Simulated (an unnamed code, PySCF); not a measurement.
System: CH₅OSi (charge 0, doublet). It need not be the lowest isomer of its formula. 
Coordinates optimised at B3LYP-D3(BJ)/def2-TZVP (unnamed code):
SMILES: [O][SiH2]C
```xyz
8

C     -1.4793    -0.1418    -0.1958
Si     0.3716    -0.4059     0.0448
O      0.9520     1.1444     0.1365
H     -1.9472    -1.1269    -0.2671
H     -1.6752     0.4127    -1.1125
H     -1.9068     0.3952     0.6498
H      0.9510    -1.1397    -1.1069
H      0.6357    -1.1636     1.2925
```
Charge 0, spin multiplicity 2.


Quantity: enthalpy of formation at 298 K (from the atomisation energy, B3LYP-D3(BJ)/def2-TZVP harmonic zero-point and thermal terms from PySCF, and the atoms' enthalpies of formation in the G2/97 table, which holds older values for B and Si; no spin-orbit terms, and no core term in the frozen-core levels), in kcal/mol. Correlated levels leave the core frozen unless marked. Open shells are spin-unrestricted. Spin-orbit coupling is left out. Non-relativistic unless marked X2C. The coupled-cluster limit lacks core correlation, which all-electron functionals hold. Basis-set limits of correlation are two-point, X^-3; Hartree-Fock from the larger set.

| level | program | enthalpy of formation at 298 K (kcal/mol) | minus last row |
|---|---|---|---|
| B3LYP-D4/def2-TZVPD | unnamed code + dftd4 | -19.8 | -1.4 |
| PBE0-D3(BJ)/def2-TZVPD | unnamed code + dftd3 | -14.8 | 3.6 |
| B2GP-PLYP/def2-TZVPD | unnamed code | -6.9 | 11.5 |
| MP2/def2-QZVPP | unnamed code | -11.9 | 6.5 |
| CCSD/cc-pV(T+d)Z | unnamed code | 5.3 | 23.7 |
| CCSD/CBS(cc-pV(T+d)Z,cc-pV(Q+d)Z) | unnamed code | -10.9 | 7.5 |
| CCSD(T)/STO-3G | unnamed code | -45.4 | -27.0 |
| X2C-CCSD(T)/cc-pVTZ-DK | unnamed code | 2.6 | 21.0 |
| CCSD(T)/CBS(def2-TZVPP,def2-QZVPP) | unnamed code | -17.9 | 0.5 |
| CCSD(T)/CBS(cc-pV(T+d)Z,cc-pV(Q+d)Z) | unnamed code | -18.4 | 0.0 |
